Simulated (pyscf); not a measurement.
`[SiH4]` + `[O]` [triplet] → `[SiH3]` [doublet] + `[OH]` [doublet] (hydrogen abstraction; triplet surface; H–Si broken, H–O formed). Optimised with ωB97X-D3(BJ)/def2-SVP in PySCF. MP2 and CC: frozen core, UHF for open shells. ΔMP2 is the change of the MP2 total energy from the triple- to the quadruple-zeta basis. Rate constants from transition-state theory, CCSD(T)/def2-TZVPP + ΔMP2(QZVPP) energies (ideal gas, 1 atm, RRHO with modes under 100 cm⁻¹ raised to 100, one conformer, R ln 2 for rigid chiral ones; no tunnelling), k in cm³ molecule⁻¹ s⁻¹.

```json
[
 {"T (K)": "298", "1000/T": "3.354", "log10 k": "-13.85"},
 {"T (K)": "600", "1000/T": "1.667", "log10 k": "?"},
 {"T (K)": "900", "1000/T": "1.111", "log10 k": "-10.59"},
 {"T (K)": "1200", "1000/T": "0.833", "log10 k": "-10.05"}
]
```

### Question
Fit an Arrhenius line to the three values, give the activation energy, and predict k at 600 K.

### Answer
Least squares gives log10 k = -8.87 − 1.49 × 1000/T, so Ea = 1.49 × ln 10 × 1.987 = 6.8 kcal/mol, against an electronic barrier of 7.0. At 600 K the line gives -11.35; the computed value is -11.53 (ΔG‡ = 15.2 kcal/mol), a factor 1.5 under the line, since the plot is curved. SiH₃• + OH• also meet on a surface of lower spin, which isn't treated here. This is the saddle that the search found; another between the same sides may lie lower. The angle at the transferred H is 136°. The CCSD(T) − MP2 part came from the unnamed code, without density fitting, on the same reference. Left out: orbital degeneracy and the spin-orbit lowering of O.
